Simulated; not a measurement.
## Relaxing Ag3As

Method: DFT PBE, scalar-relativistic, plane waves, PAW. Cutoff 420 eV, Γ-centred k mesh, Gaussian smearing, no spin polarisation in the final step.

Ag3As was placed on the ReO3 structure type (Pm-3m, No. 221), with As in place of Re, Ag in place of O, at a guessed volume.

```yaml
crystal:
  lattice:
    - [4.35356, 0.00000, 0.00000]
    - [0.00000, 4.35356, 0.00000]
    - [0.00000, 0.00000, 4.35356]
  atoms:
    - { symbol: Ag, position: [0.50000, 0.00000, 0.00000] }
    - { symbol: Ag, position: [0.00000, 0.50000, 0.00000] }
    - { symbol: Ag, position: [0.00000, 0.00000, 0.50000] }
    - { symbol: As, position: [0.00000, 0.00000, 0.00000] }
```

Cell and atoms relax at zero pressure; the relaxation can't lower the symmetry of the start. After a coarse first stage the cell is made exact in the group found at 0.06 Å.

Formation energies are uncorrected and refer to the elements' standard structures at the same level.

(1) Describe the relaxed structure.

(2) What are its volume, energy, density and gap?

Answers

(1) It keeps Pm-3m (No. 221). The result has the ReO3 structure. Conventional cell: a = 5.002 Å. Ag is coordinated by 2 As at 2.50 Å; around As lie 6 Ag at 2.50 Å.

```xyz
4
Lattice="5.0019 0.0000 0.0000 0.0000 5.0019 0.0000 0.0000 0.0000 5.0019" Properties=species:S:1:pos:R:3 pbc="T T T"
Ag    2.5009    0.0000    0.0000
Ag    0.0000    2.5009    0.0000
Ag    0.0000    0.0000    2.5009
As    0.0000    0.0000    0.0000
```

(2) The volume per atom is 31.29 Å³ and the density is 5.29 g/cm³. The energy over the elements is 0.267 eV/atom and the gap on the 6×6×6 mesh is 1.25 eV.

The final run used a 6×6×6 mesh on its 4-atom cell and 0.02 eV smearing. A structure relaxed within its symmetry needn't be a true minimum.

Cost: 3 runs of about 0.81 core-minutes in all, on Arm Neoverse V1 (shared hosts).